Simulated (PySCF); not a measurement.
## What binds to carbon dioxide, and how strongly

Gas-phase complexes of carbon dioxide, each in one structure from a short search with a few starts, optimised by PBE0-D3(BJ)/def2-SVPD or PBE0-D3(BJ)/def2-TZVPD; other ways of binding may lie lower. Energies in kcal/mol, CCSD(T) at its estimated basis limit, counterpoise-corrected (PySCF): interaction is complex less parts frozen as they stand in it. Contacts are written partner···carbon dioxide; electrostatic, Pauli and orbital are terms of the uncorrected MP2 energy, whose rest is dispersion or correlation. The CCSD(T) estimate is Hartree-Fock/aug-cc-pVQZ, plus the MP2 correlation part extrapolated as X⁻³ from aug-cc-pVTZ and aug-cc-pVQZ, plus CCSD(T) less MP2 in aug-cc-pVDZ; noble-gas cores are frozen. It isn't the exact limit.

2 other partners are left out, for which the search missed the form known or expected to bind best.

No frequency run checks that these structures are minima. 5 further partners within 0.25 kcal/mol of a listed one are not ranked.

Task: Order these partners of carbon dioxide by interaction energy, strongest first: hydrogen sulfide, ammonia, hydrogen cyanide, dinitrogen.

Result: ammonia (-3.1), hydrogen cyanide (-2.2), hydrogen sulfide (-1.7), dinitrogen (-0.9).
| partner | contact | distance (Å) | interaction | electrostatic | Pauli | orbital |
| --- | --- | --- | --- | --- | --- | --- |
| ammonia | N···C | 2.92 | -3.1 | -6.0 | 5.2 | -1.0 |
| hydrogen cyanide | N···C | 3.00 | -2.2 | -2.8 | 2.2 | -0.5 |
| hydrogen sulfide | S···C | 3.46 | -1.7 | -2.7 | 2.9 | -0.4 |
| dinitrogen | N···C | 3.19 | -0.9 | -0.8 | 0.9 | -0.1 |

Cost: 9 timed runs behind this (inputs of 5 to 7 atoms) took 2.3 to 5.7 min of wall time each (median 4.1 min), on one thread of various AMD EPYC, Arm Neoverse and Intel Xeon processors. The hosts were shared with other jobs, which can slow a run.
